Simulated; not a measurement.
Input:

```yaml
crystal:
  periodic: [false, false, false]
  atoms:
    - { symbol: Cl, position_ang: [0.0472, -0.0706, -2.797] }
    - { symbol: C, position_ang: [-0.0008, 0.1215, 0.4638] }
    - { symbol: Cl, position_ang: [-0.1047, -1.2167, 1.6097] }
    - { symbol: H, position_ang: [0.9151, 0.6665, 0.672] }
    - { symbol: H, position_ang: [-0.8681, 0.7582, 0.6148] }
    - { symbol: H, position_ang: [0.0112, -0.2589, -0.5633] }
total_charge: -1
basis:
  gaussian: { orbitals: "6-31G*" }
hamiltonian:
  xc: b3lyp
  dispersion: d4
relax:
  f_tol: 0.02
  max_steps: 40
scf:
  lower_state_search: "off"
```

Command:

```bash
$ dft run input.yaml --threads 1 --pin off --max-ram 2048MiB --backend cpu --events-out ev --progress --plain --runs-dir out
```

Hardware: 1 thread of Arm Neoverse V1 (shared host).

Task: Roughly how long does this run take, and how much memory?

Result: 16 s, with a peak of 0.1 GiB, for 12 ionic steps.
